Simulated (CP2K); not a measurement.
# CH4AlS (SMILES [CH3][Al][SH]): GFN2-xTB

What is the energy difference between two shapes of CH4AlS at GFN2-xTB? 

The results are computed with CP2K 2026.2.

6 further runs of the same task are left out: 3 that didn't finish, 3 set aside as unsound or not needed.

## Step 1: The system as given

The species is CH4AlS (7 atoms), meant as a doublet with charge 0. SMILES: `[CH3][Al][SH]`. The shape is that of a PBE0-D4/def2-TZVP optimisation. This is one conformer, not always the lowest.

Bond lengths: C1–Al2 1.964 Å, Al2–S3 2.206 Å, C1–H4 1.091 Å, C1–H5 1.094 Å, C1–H6 1.095 Å, S3–H7 1.343 Å. Angles: C1–Al2–S3 115.0°, Al2–C1–H4 112.9°, Al2–C1–H5 109.9°, Al2–C1–H6 109.2°, Al2–S3–H7 94.7°, H4–C1–H5 108.8°, H4–C1–H6 108.1°, H5–C1–H6 107.8°.

## Step 2: Energy and gradient at GFN2-xTB

File gas.inp:

```
&GLOBAL
  PROJECT gas
  RUN_TYPE ENERGY_FORCE
  PRINT_LEVEL MEDIUM
&END GLOBAL

&FORCE_EVAL
  METHOD QS
  &DFT
    MULTIPLICITY 2
    SPIN_POLARIZED T
    &QS
      METHOD XTB
      EPS_DEFAULT 1.0E-10
      &XTB
        GFN_TYPE TBLITE
        &TBLITE
          METHOD GFN2
        &END TBLITE
        CHECK_ATOMIC_CHARGES F
      &END XTB
    &END QS
    &POISSON
      PERIODIC NONE
      POISSON_SOLVER ANALYTIC
    &END POISSON
    &SCF
      SCF_GUESS ATOMIC
      EPS_SCF 1.0E-06
      MAX_SCF 150
      ADDED_MOS 4
      &DIAGONALIZATION
        ALGORITHM STANDARD
      &END DIAGONALIZATION
      &MIXING
        METHOD DIRECT_P_MIXING
        ALPHA 0.4
      &END MIXING
      &SMEAR ON
        METHOD FERMI_DIRAC
        ELECTRONIC_TEMPERATURE [K] 300
      &END SMEAR
    &END SCF
    &PRINT
      &MOMENTS
        PERIODIC F
        REFERENCE COM
        MAX_MOMENT 1
      &END MOMENTS
      &MO ON
        ENERGIES T
        OCCUPATION_NUMBERS T
        NDIGITS 6
        &EACH
          QS_SCF 0
        &END EACH
        ADD_LAST NUMERIC
      &END MO
      &HIRSHFELD OFF
      &END HIRSHFELD
    &END PRINT
  &END DFT
  &SUBSYS
    &CELL
      ABC 20.5 19.2 18.3
      PERIODIC NONE
    &END CELL
    &COORD
      C     -1.011400     0.583000    -0.368800
      Al     0.014000    -0.910400     0.391000
      S      2.199200    -0.612300     0.442400
      H     -2.033800     0.306500    -0.631500
      H     -0.508000     0.962400    -1.263500
      H     -1.056800     1.397900     0.361400
      H      2.458000    -1.795100     1.023300
    &END COORD
    &TOPOLOGY
      &CENTER_COORDINATES
      &END CENTER_COORDINATES
    &END TOPOLOGY
  &END SUBSYS
  &PRINT
    &FORCES ON
    &END FORCES
  &END PRINT
&END FORCE_EVAL
```

On the command line:

```bash
$ OMP_NUM_THREADS=1 cp2k.psmp -i gas.inp -o gas.out
```

Log:

```text
CP2K| version string:                                       CP2K version 2026.2
[...]
 GLOBAL| Method name                                                        CP2K
[...]
 GLOBAL| Run type                                                   ENERGY_FORCE
[...]
                             - Atoms:                                          7
[...]
                             - Spherical basis functions:                     26
[...]
 Number of electrons:                                                          9
[...]
  *** SCF run converged in    18 steps ***
[...]
  Fermi energy:                                                -0.30168650899377
[...]
 TB_DIPOLE| Moment [Debye]         -1.90642166      -1.48669790       0.53092623
 TB_DIPOLE| Derivative [a.u.]       0.00000000       0.00000000       0.00000000
[...]
 ENERGY| Total FORCE_EVAL ( QS ) energy [hartree]             -8.450945822403796
 FORCES| Atomic forces [hartree/bohr]
 FORCES|   Atom     x               y               z               |f|
 FORCES|      1 -1.51345454E-03  2.08554268E-03  9.13947767E-06   2.57684234E-03
 FORCES|      2 -2.67249286E-04 -9.13824901E-03  3.55771725E-03   9.81001372E-03
 FORCES|      3  8.18661781E-03 -3.59423120E-03  2.44452314E-03   9.26902921E-03
 FORCES|      4 -1.63043956E-03  2.04497541E-03 -1.41481331E-03   2.97354238E-03
 FORCES|      5 -2.13530939E-03  2.29179224E-03 -7.50847631E-04   3.22112248E-03
 FORCES|      6 -1.46300527E-03  2.32840234E-03 -1.94805623E-03   3.36997996E-03
 FORCES|      7 -1.17715977E-03  3.98176753E-03 -1.89766270E-03   4.56522744E-03
 FORCES| Sum    -9.69276742E-17 -2.86229374E-17  5.35595873E-17
 FORCES| Total atomic force                                       1.14380400E-16
[...]
```

Run time: 0.48 s. Hardware: 1 thread of Arm Neoverse N1, shared host; peak memory 0.14 GiB.

## Step 3: The distorted shape

File run.inp:

```
&GLOBAL
 PROJECT run
 RUN_TYPE ENERGY_FORCE
 PRINT_LEVEL MEDIUM
&END
&FORCE_EVAL
 METHOD QUICKSTEP
 &DFT
  MULTIPLICITY 2
  UNRESTRICTED_KOHN_SHAM T
  &QS
   METHOD XTB
   EPS_DEFAULT 1.0E-10
   &XTB
    GFN_TYPE TBLITE
    &TBLITE
     METHOD GFN2
    &END
    CHECK_ATOMIC_CHARGES F
   &END
  &END
  &POISSON
   PERIODIC NONE
   POISSON_SOLVER ANALYTIC
  &END
  &SCF
   SCF_GUESS ATOMIC
   EPS_SCF 1.0E-06
   MAX_SCF 150
   ADDED_MOS 4
   &DIAGONALIZATION
    ALGORITHM STANDARD
   &END
   &MIXING
    METHOD DIRECT_P_MIXING
    ALPHA 0.4
   &END
   &SMEAR ON
    METHOD FERMI_DIRAC
    ELECTRONIC_TEMPERATURE [K] 300
   &END
  &END
  &PRINT
   &MOMENTS
    PERIODIC F
    REFERENCE COM
    MAX_MOMENT 1
   &END
   &MO ON
    ENERGIES T
    OCCUPATION_NUMBERS T
    NDIGITS 6
    &EACH
     QS_SCF 0
    &END
    ADD_LAST NUMERIC
   &END
   &HIRSHFELD OFF
   &END
  &END
 &END
 &SUBSYS
  # vacuum box
  &CELL
   ABC 20.5 19.2 18.2
   PERIODIC NONE
  &END
  &COORD
   C     -0.916846     0.609709    -0.333607
   Al     0.112813    -0.853749     0.501491
   S      2.223145    -0.723629     0.533230
   H     -2.023527     0.180790    -0.398317
   H     -0.395280     0.943823    -1.243066
   H     -0.894759     1.383026     0.288920
   H      2.450581    -1.801638     0.967947
  &END
  &TOPOLOGY
   &CENTER_COORDINATES
   &END
  &END
 &END
 &PRINT
  &FORCES ON
  &END
 &END
&END
```

On the command line:

```bash
$ OMP_NUM_THREADS=1 cp2k.psmp -i run.inp > run.out 2>&1
```

Log:

```text
CP2K| version string:                                       CP2K version 2026.2
[...]
 GLOBAL| Method name                                                        CP2K
[...]
 GLOBAL| Run type                                                   ENERGY_FORCE
[...]
                             - Atoms:                                          7
[...]
                             - Spherical basis functions:                     26
[...]
 Number of electrons:                                                          9
[...]
  *** SCF run converged in    18 steps ***
[...]
  Fermi energy:                                                -0.29220830020649
[...]
 TB_DIPOLE| Moment [Debye]         -1.54889157      -1.40824455       0.57663735
 TB_DIPOLE| Derivative [a.u.]       0.00000000       0.00000000       0.00000000
[...]
 ENERGY| Total FORCE_EVAL ( QS ) energy [hartree]             -8.420122578292844
 FORCES| Atomic forces [hartree/bohr]
 FORCES|   Atom     x               y               z               |f|
 FORCES|      1 -2.09885696E-02 -7.25263442E-02 -3.94535725E-02   8.51890546E-02
 FORCES|      2 -3.25638060E-02 -1.29035493E-02  3.83318792E-03   3.52362934E-02
 FORCES|      3  2.01156152E-02  9.07087684E-02 -3.52696505E-02   9.93814212E-02
 FORCES|      4  3.77989231E-02  2.24482489E-02 -1.02715806E-02   4.51462937E-02
 FORCES|      5 -1.69197112E-02 -4.79123119E-03 -5.26860770E-03   1.83573078E-02
 FORCES|      6 -5.99226617E-03  6.49728961E-02  5.05985491E-02   8.25687450E-02
 FORCES|      7  1.85498145E-02 -8.79087888E-02  3.58316742E-02   9.67262097E-02
 FORCES| Sum    -2.08166817E-17 -4.16333634E-17 -1.38777878E-17
 FORCES| Total atomic force                                       4.85722573E-17
[...]
```

It took 0.5 s on 1 thread of Arm Neoverse N1, shared host; peak memory 0.14 GiB.

## Step 4: Results

At GFN2-xTB:

| quantity | value |
| --- | --- |
| first shape: total energy | -8.45095 Eh |
| first shape: dipole moment (from atomic charges alone) | 2.48 D |
| first shape: HOMO energy (highest over α and β) | -8.44 eV |
| first shape: LUMO energy (lowest over α and β) | -7.98 eV |
| first shape: largest force on an atom | 0.504 eV/Å |
| distorted shape: total energy | -8.42012 Eh |
| distorted shape: dipole moment (from atomic charges alone) | 2.17 D |
| distorted shape: HOMO energy (highest over α and β) | -8.18 eV |
| distorted shape: LUMO energy (lowest over α and β) | -7.72 eV |
| distorted shape: largest force on an atom | 5.110 eV/Å |
| energy change with the atoms displaced | 0.839 eV |

With the atoms displaced the energy rises by 0.84 eV (80.9 kJ/mol). The first shape isn't relaxed at this level, so the change isn't measured from a minimum. The largest force (first shape) is 0.50 eV/Å: the shape isn't a stationary point for this species at this level. The dipole (first shape) comes from point charges on the atoms alone, without atomic dipoles, so it is partial. The dipole (distorted shape) comes from point charges on the atoms alone, without atomic dipoles, so it is partial.
